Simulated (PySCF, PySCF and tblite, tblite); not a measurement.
**C₃H₇F: conformers and averaged spectra**

Which conformers does C₃H₇F (`CCCF`) populate, and what do their averaged NMR parameters look like?

Programs: PySCF 2.14.0 with density-fitted response routines of our own, and tblite 0.8.0. All values are computed, except where a source is named. Atoms count from 0 throughout.

## 1. The starting structure

11 atoms, charge 0, multiplicity 1; geometry from: MMFF94s geometry.

Bonds of the start (Å): C0–C1 1.51, C0–H4 1.10, C0–H5 1.11, C0–H6 1.10, C1–C2 1.53, C1–H7 1.10, C1–H8 1.09, C2–F3 1.37, C2–H10 1.09, C2–H9 1.10.

## 2. GFN2-xTB relaxation, conformer 1

Job settings and geometry (Å):

```
{"job": {"xc": "GFN2-xTB", "basis": "xTB", "kind": "relax"}, "charge": 0, "multiplicity": 1}
C     -1.064300     0.644300    -0.242100
C     -0.166600    -0.565400    -0.238400
C      1.170000    -0.277800     0.458600
F      1.822100     0.691000    -0.255000
H     -1.300500     0.976000     0.785000
H     -2.023000     0.407000    -0.741300
H     -0.608400     1.484100    -0.781500
H     -0.658200    -1.392300     0.288300
H      0.030700    -0.883300    -1.261400
H      1.013700     0.087300     1.481700
H      1.789900    -1.168200     0.480200
```

Launch:

```
OMP_NUM_THREADS=1 python ens_run.py task.json out
```

The driver reads the study from task.json and runs its stages one after another.

Standard output:

```text
step      E/eV     max force
  0    -400.63614    1.075
  1    -400.66042    0.223
  2    -400.66388    0.186
  3    -400.66642    0.120
  4    -400.66739    0.102
  5    -400.66823    0.071
  6    -400.66860    0.053
  7    -400.66885    0.036
  8    -400.66885    0.036
  9    -400.66894    0.025
 10    -400.66910    0.022
 11    -400.66915    0.022
 12    -400.66925    0.026
 13    -400.66930    0.024
 14    -400.66936    0.019
 15    -400.66941    0.021
 16    -400.66946    0.018
 17    -400.66949    0.017
 18    -400.66952    0.018
 19    -400.66956    0.020
 20    -400.66963    0.028
 21    -400.66970    0.029
 22    -400.66980    0.027
 23    -400.66993    0.039
 24    -400.67008    0.042
 25    -400.67020    0.027
 26    -400.67027    0.020
 27    -400.67031    0.021
 28    -400.67036    0.025
 29    -400.67042    0.024
 30    -400.67047    0.018
 31    -400.67049    0.013
 32    -400.67051    0.012
 33    -400.67052    0.013
 34    -400.67054    0.009
 35    -400.67054    0.006
 36    -400.67055    0.005
 37    -400.67055    0.005
 38    -400.67056    0.006
 39    -400.67056    0.006
 40    -400.67056    0.005
 41    -400.67057    0.004
```

Relaxing gained 0.034 eV and moved the atoms by 0.04 Å on average (rms).

GFN2-xTB relaxation, conformer 2:

Job settings and geometry (Å):

```
{"job": {"xc": "GFN2-xTB", "basis": "xTB", "kind": "relax"}, "charge": 0, "multiplicity": 1}
C     -1.288600     0.112000     0.069000
C      0.039600    -0.589400     0.035200
C      1.205600     0.377800    -0.105200
F      2.360100    -0.313600    -0.131500
H     -1.465600     0.669300    -0.850600
H     -1.358800     0.817500     0.904200
H     -2.107500    -0.608500     0.177600
H      0.184900    -1.167300     0.970500
H      0.074400    -1.320700    -0.776600
H      1.124500     0.939200    -1.042100
H      1.236800     1.086300     0.723600
```

Standard output:

```text
step      E/eV     max force
  0    -400.64499    0.992
  1    -400.67361    0.224
  2    -400.67584    0.149
  3    -400.67755    0.115
  4    -400.67828    0.082
  5    -400.67892    0.063
  6    -400.67914    0.032
  7    -400.67914    0.032
  8    -400.67922    0.026
  9    -400.67938    0.024
 10    -400.67941    0.023
 11    -400.67950    0.025
 12    -400.67954    0.026
 13    -400.67958    0.017
 14    -400.67961    0.015
 15    -400.67963    0.014
 16    -400.67966    0.016
 17    -400.67968    0.016
 18    -400.67971    0.013
 19    -400.67973    0.012
 20    -400.67974    0.009
 21    -400.67974    0.006
 22    -400.67975    0.005
 23    -400.67975    0.005
```

The energy fell by 0.035 eV, and the atoms moved 0.02 Å (root mean square).

## 3. DFT optimisation, conformer 1: PBE0-D3(BJ)/def2-SVP

Job settings and geometry (Å):

```
{"job": {"kind": "geom", "xc": "PBE0", "basis": "def2-SVP", "d3": "d3bj", "grid": 1, "maxiter": 40}, "charge": 0, "multiplicity": 1}
C     -1.088807     0.646661    -0.231595
C     -0.170404    -0.569755    -0.238878
C      1.156678    -0.275565     0.445322
F      1.876639     0.647492    -0.276718
H     -1.330374     0.937807     0.788547
H     -2.014693     0.426951    -0.756801
H     -0.601275     1.484699    -0.723849
H     -0.642278    -1.405216     0.281020
H      0.028628    -0.874413    -1.268027
H      1.008779     0.155467     1.441049
H      1.782533    -1.171456     0.513967
```

Standard output:

```text
step   0  E = -217.97076178  max force = 0.015392
step   1  E = -217.97209917  max force = 0.002536
step   2  E = -217.97213517  max force = 0.000427
step   3  E = -217.97214451  max force = 0.000337
optimisation converged
```

Wall time 9.4 s (1 thread of Arm Neoverse V1, shared host); peak memory 0.38 GiB.

The energy fell by 0.038 eV, and the atoms moved 0.05 Å (root mean square).

## 4. DFT optimisation, conformer 2: PBE0-D3(BJ)/def2-SVP

Job settings and geometry (Å):

```
{"job": {"kind": "geom", "xc": "PBE0", "basis": "def2-SVP", "d3": "d3bj", "grid": 1, "maxiter": 40}, "charge": 0, "multiplicity": 1}
C     -1.300705     0.115626     0.069793
C      0.038593    -0.608395     0.046884
C      1.187781     0.376531    -0.108377
F      2.390883    -0.288956    -0.131848
H     -1.452502     0.670017    -0.853730
H     -1.344365     0.815679     0.901258
H     -2.111982    -0.599039     0.179027
H      0.178053    -1.169831     0.972690
H      0.068097    -1.317223    -0.782916
H      1.117794     0.930588    -1.050565
H      1.233778     1.077674     0.731820
```

Standard output:

```text
step   0  E = -217.97014323  max force = 0.017008
step   1  E = -217.97132363  max force = 0.003197
step   2  E = -217.97135711  max force = 0.000862
step   3  E = -217.97135956  max force = 0.000258
optimisation converged
```

Run time: 8.7 s. Hardware: 1 thread of Arm Neoverse V1, shared host; peak memory 0.38 GiB.

The energy fell by 0.033 eV, and the atoms moved 0.02 Å (root mean square).

## 5. Shieldings, conformer 1: PBE0/pcSseg-1 in chloroform

Job settings and geometry (Å):

```
{"job": {"xc": "PBE0", "basis": "pcSseg-1", "solvent": "chloroform", "kind": "nmr", "pop": true}, "charge": 0, "multiplicity": 1}
C     -1.134660     0.629520    -0.216793
C     -0.222160    -0.585949    -0.193080
C      1.122144    -0.305866     0.436852
F      1.789969     0.667077    -0.271072
H     -1.378799     0.967975     0.803001
H     -2.080993     0.413979    -0.734073
H     -0.645322     1.465527    -0.737482
H     -0.689886    -1.416780     0.362304
H     -0.055184    -0.955413    -1.218736
H      1.003803     0.050354     1.476209
H      1.749261    -1.213998     0.453761
```

Standard output:

```text
coarse grid: 8688 points
cycle   1  E = -218.0369885529  dE =  1.749e-01  |g| = 4.726e-01  |ddm| = 2.594e+00
cycle   2  E = -218.0182068407  dE =  1.878e-02  |g| = 6.063e-01  |ddm| = 6.630e-01
cycle   3  E = -218.0780237079  dE = -5.982e-02  |g| = 4.352e-02  |ddm| = 3.724e-01
cycle   4  E = -218.0782870103  dE = -2.633e-04  |g| = 2.237e-02  |ddm| = 3.848e-02
cycle   5  E = -218.0783953910  dE = -1.084e-04  |g| = 3.041e-03  |ddm| = 1.696e-02
cycle   6  E = -218.0783973121  dE = -1.921e-06  |g| = 5.797e-04  |ddm| = 2.230e-03
final grid: 82832 points
cycle   7  E = -218.1096407775  dE = -2.410e-05  |g| = 6.887e-03  |ddm| = 1.621e-02
cycle   8  E = -218.1096355910  dE =  5.186e-06  |g| = 8.727e-03  |ddm| = 1.060e-02
cycle   9  E = -218.1096520179  dE = -1.643e-05  |g| = 7.267e-04  |ddm| = 5.588e-03
cycle  10  E = -218.1096520975  dE = -7.966e-08  |g| = 1.737e-04  |ddm| = 5.537e-04
cycle  11  E = -218.1096521021  dE = -4.562e-09  |g| = 2.827e-05  |ddm| = 1.074e-04
cycle  12  E = -218.1096521023  dE = -1.552e-10  |g| = 1.067e-05  |ddm| = 2.500e-05
converged SCF energy = -218.1096521023

GIAO shielding tensors (ppm)
atom      isotropic    diamagn.    paramagn.     s11        s22        s33       span
  0 C      173.065     247.392     -74.327    158.286    174.892    186.017     27.731
  1 C      157.668     247.896     -90.228    147.400    157.909    167.695     20.295
  2 C       98.799     242.139    -143.341     63.395     82.559    150.441     87.046
  3 F      428.755     474.261     -45.506    381.972    441.707    462.586     80.614
  4 H       30.463      29.589       0.873     26.683     27.883     36.822     10.139
  5 H       30.171      28.762       1.409     25.738     27.690     37.085     11.348
  6 H       29.934      29.732       0.202     25.364     29.195     35.242      9.877
  7 H       29.997      30.063      -0.066     25.546     28.284     36.160     10.614
  8 H       29.483      30.075      -0.593     25.305     28.098     35.045      9.740
  9 H       26.931      28.835      -1.903     22.737     26.879     31.177      8.439
 10 H       26.555      28.033      -1.478     22.218     26.694     30.754      8.536
```

Wall time 6.2 s (1 thread of Arm Neoverse V1, shared host); peak memory 0.53 GiB.

In short: HOMO -9.12 eV, LUMO 1.75 eV; dipole 2.10 D.

## 6. Shieldings, conformer 2: PBE0/pcSseg-1 in chloroform

Job settings and geometry (Å):

```
{"job": {"xc": "PBE0", "basis": "pcSseg-1", "solvent": "chloroform", "kind": "nmr", "pop": false}, "charge": 0, "multiplicity": 1}
C     -1.319879     0.150476     0.101933
C     -0.008613    -0.617730     0.079840
C      1.190908     0.286008    -0.085899
F      2.349966    -0.449187    -0.101631
H     -1.473184     0.717700    -0.830237
H     -1.354348     0.869864     0.935860
H     -2.176747    -0.528679     0.218040
H      0.117360    -1.193908     1.011400
H     -0.005138    -1.352604    -0.742134
H      1.124788     0.855891    -1.030576
H      1.249821     1.014823     0.742939
```

Standard output:

```text
coarse grid: 8688 points
cycle   1  E = -218.0381845246  dE =  1.753e-01  |g| = 4.652e-01  |ddm| = 2.597e+00
cycle   2  E = -218.0225857915  dE =  1.560e-02  |g| = 5.856e-01  |ddm| = 6.591e-01
cycle   3  E = -218.0774201152  dE = -5.483e-02  |g| = 4.256e-02  |ddm| = 3.658e-01
cycle   4  E = -218.0776699429  dE = -2.498e-04  |g| = 2.250e-02  |ddm| = 3.831e-02
cycle   5  E = -218.0777813505  dE = -1.114e-04  |g| = 2.651e-03  |ddm| = 1.717e-02
cycle   6  E = -218.0777827330  dE = -1.383e-06  |g| = 8.610e-04  |ddm| = 2.039e-03
final grid: 82832 points
cycle   7  E = -218.1089916480  dE = -2.465e-05  |g| = 6.861e-03  |ddm| = 1.595e-02
cycle   8  E = -218.1089861798  dE =  5.468e-06  |g| = 8.778e-03  |ddm| = 1.070e-02
cycle   9  E = -218.1090027561  dE = -1.658e-05  |g| = 7.581e-04  |ddm| = 5.746e-03
cycle  10  E = -218.1090028432  dE = -8.705e-08  |g| = 1.615e-04  |ddm| = 5.848e-04
cycle  11  E = -218.1090028471  dE = -3.908e-09  |g| = 2.883e-05  |ddm| = 9.603e-05
cycle  12  E = -218.1090028472  dE = -1.629e-10  |g| = 1.113e-05  |ddm| = 2.467e-05
converged SCF energy = -218.1090028472

GIAO shielding tensors (ppm)
atom      isotropic    diamagn.    paramagn.     s11        s22        s33       span
  0 C      175.882     247.783     -71.902    169.437    170.613    187.595     18.159
  1 C      158.133     247.516     -89.383    142.064    162.574    169.762     27.698
  2 C       97.736     244.038    -146.302     56.292     78.676    158.240    101.948
  3 F      417.684     471.449     -53.766    387.022    404.927    461.102     74.080
  4 H       30.558      29.695       0.863     26.343     28.430     36.900     10.556
  5 H       30.552      29.651       0.901     26.336     28.414     36.905     10.569
  6 H       30.074      28.640       1.434     25.840     27.426     36.956     11.115
  7 H       29.606      30.085      -0.479     25.627     28.601     34.590      8.963
  8 H       29.608      30.131      -0.523     25.621     28.609     34.592      8.971
  9 H       26.868      29.153      -2.285     22.743     28.093     29.768      7.025
 10 H       26.864      29.124      -2.260     22.741     28.091     29.762      7.021
```

Run time: 5.3 s. Hardware: 1 thread of Arm Neoverse V1, shared host; peak memory 0.53 GiB.

This run: HOMO -9.06 eV, LUMO 1.67 eV; dipole 2.17 D.

## 7. Couplings, conformer 1: B3LYP/pcJ-1

Job settings and geometry (Å):

```
{"job": {"xc": "B3LYP", "basis": "pcJ-1", "kind": "j"}, "charge": 0, "multiplicity": 1}
C     -1.134660     0.629520    -0.216793
C     -0.222160    -0.585949    -0.193080
C      1.122144    -0.305866     0.436852
F      1.789969     0.667077    -0.271072
H     -1.378799     0.967975     0.803001
H     -2.080993     0.413979    -0.734073
H     -0.645322     1.465527    -0.737482
H     -0.689886    -1.416780     0.362304
H     -0.055184    -0.955413    -1.218736
H      1.003803     0.050354     1.476209
H      1.749261    -1.213998     0.453761
```

Standard output:

```text
coarse grid: 8688 points
cycle   1  E = -218.2992105391  dE =  1.367e-01  |g| = 5.362e-01  |ddm| = 2.312e+00
cycle   2  E = -218.2577341555  dE =  4.148e-02  |g| = 7.574e-01  |ddm| = 8.959e-01
cycle   3  E = -218.3521467431  dE = -9.441e-02  |g| = 6.078e-02  |ddm| = 5.276e-01
cycle   4  E = -218.3525562251  dE = -4.095e-04  |g| = 3.636e-02  |ddm| = 5.512e-02
cycle   5  E = -218.3528312887  dE = -2.751e-04  |g| = 4.700e-03  |ddm| = 2.646e-02
cycle   6  E = -218.3528355436  dE = -4.255e-06  |g| = 8.403e-04  |ddm| = 3.400e-03
final grid: 82832 points
cycle   7  E = -218.3886379228  dE = -9.166e-05  |g| = 6.186e-03  |ddm| = 1.281e-02
cycle   8  E = -218.3886309207  dE =  7.002e-06  |g| = 8.745e-03  |ddm| = 9.216e-03
cycle   9  E = -218.3886455533  dE = -1.463e-05  |g| = 6.390e-04  |ddm| = 5.390e-03
cycle  10  E = -218.3886455813  dE = -2.809e-08  |g| = 4.620e-04  |ddm| = 7.250e-04
cycle  11  E = -218.3886456201  dE = -3.871e-08  |g| = 2.709e-05  |ddm| = 2.993e-04
cycle  12  E = -218.3886456202  dE = -1.291e-10  |g| = 1.043e-05  |ddm| = 2.630e-05
converged SCF energy = -218.3886456202

Indirect spin-spin couplings (Hz)
  i      j    bonds     total        FC       PSO       DSO        SD
  0 C    1 C    1     37.291    37.434    -0.319     0.176         -
  0 C    2 C    2     -2.006    -1.881    -0.131     0.006         -
  0 C    3 F    3      3.472     4.287    -0.763    -0.032    -0.019
  0 C    4 H    1    130.490   128.628     1.252     0.610         -
  0 C    5 H    1    133.932   132.114     1.244     0.574         -
  0 C    6 H    1    134.777   133.049     1.096     0.632         -
  0 C    7 H    2     -4.087    -4.070     0.221    -0.238         -
  0 C    8 H    2     -2.177    -2.194     0.229    -0.212         -
  0 C    9 H    3      4.331     4.288     0.055    -0.012         -
  0 C   10 H    3      9.007     9.056     0.432    -0.481         -
  1 C    2 C    1     39.678    40.481    -1.032     0.229         -
  1 C    3 F    2     20.305    19.360    -0.397    -0.083     1.425
  1 C    4 H    2     -3.382    -3.406     0.213    -0.189         -
  1 C    5 H    2     -2.928    -2.942     0.222    -0.207         -
  1 C    6 H    2     -4.427    -4.473     0.202    -0.156         -
  1 C    7 H    1    128.104   126.222     1.059     0.822         -
  1 C    8 H    1    132.130   130.353     0.924     0.853         -
  1 C    9 H    2     -1.059    -0.942     0.034    -0.151         -
  1 C   10 H    2     -0.338    -0.178     0.008    -0.167         -
  2 C    3 F    1   -234.448  -281.636    25.308     0.662    21.220
  2 C    4 H    3      2.485     2.551    -0.082     0.016         -
  2 C    5 H    3     11.350    11.392     0.380    -0.423         -
  2 C    6 H    3      3.064     3.122    -0.041    -0.016         -
  2 C    7 H    2      2.983     3.003     0.023    -0.043         -
  2 C    8 H    2     -6.886    -6.732    -0.081    -0.073         -
  2 C    9 H    1    151.025   150.326    -0.290     0.989         -
  2 C   10 H    1    153.185   152.492    -0.269     0.963         -
  3 F    5 H    4      1.527     1.769     1.204    -1.294    -0.151
  3 F    6 H    4      0.345     0.616    -1.032     0.917    -0.156
  3 F    7 H    3     44.532    46.014     0.784    -2.130    -0.136
  3 F    8 H    3     11.380     9.855     2.150    -0.291    -0.334
  3 F    9 H    2     55.268    49.421    10.442    -1.314    -3.281
  3 F   10 H    2     54.017    48.382    10.299    -1.391    -3.273
  4 H    5 H    2    -14.116   -14.197     2.675    -2.595         -
  4 H    6 H    2    -13.871   -13.971     2.510    -2.410         -
  4 H    7 H    3      4.622     4.727     0.450    -0.554         -
  4 H    8 H    3     16.194    16.292     2.744    -2.842         -
  4 H    9 H    4     -0.240    -0.274    -1.099     1.133         -
  4 H   10 H    4     -0.441    -0.323     1.486    -1.604         -
  5 H    6 H    2    -14.246   -14.327     2.638    -2.557         -
  5 H    7 H    3      3.672     3.796     0.577    -0.701         -
  5 H    8 H    3      4.037     4.140     0.346    -0.449         -
  5 H    9 H    4     -0.383    -0.309     1.514    -1.588         -
  5 H   10 H    4      1.670     1.736     1.697    -1.763         -
  6 H    7 H    3     17.196    17.297     2.750    -2.851         -
  6 H    8 H    3      3.684     3.789     0.478    -0.583         -
  6 H    9 H    4     -0.401    -0.273     0.448    -0.577         -
  6 H   10 H    4     -0.715    -0.565     1.702    -1.853         -
  7 H    8 H    2    -15.982   -16.120     2.194    -2.055         -
  7 H    9 H    3      1.592     1.653     0.396    -0.457         -
  7 H   10 H    3      1.928     1.996     0.186    -0.255         -
  8 H    9 H    3     14.188    14.344     2.747    -2.903         -
  8 H   10 H    3      4.701     4.789     0.255    -0.343         -
  9 H   10 H    2    -10.390   -10.400     2.123    -2.113         -
```

It took 13 s on 1 thread of Arm Neoverse V1, shared host; peak memory 0.76 GiB.

This run: HOMO -8.98 eV, LUMO 1.24 eV; dipole 1.79 D.

(Continued in part 2 of 2.)
